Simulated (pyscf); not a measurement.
Optimised with ωB97X-D3(BJ)/def2-SVP in PySCF.

For the elementary gas-phase step H₂C=CH–SH + H₂ → H₂S + H₂C=CH₂ (singlet surface; C–S, H–H broken, H–S, C–H formed), what barrier and reaction energy does ωB97M-D3(BJ)/def2-TZVP give, measured from the separated reactants?

ΔE‡ = 88.3 kcal/mol, ΔE = -14.2 kcal/mol. Zero-point energy shifts the barrier by +0.3 kcal/mol. It is a four-centre exchange, with an imaginary mode of 2029i cm⁻¹. The same reactants have a lower exit, to H₃C–CH₂–SH (barrier +60.0 kcal/mol at ωB97M-D3(BJ)/def2-TZVP, against +88.3 kcal/mol here). One saddle was located; it need not be the lowest between these sides.
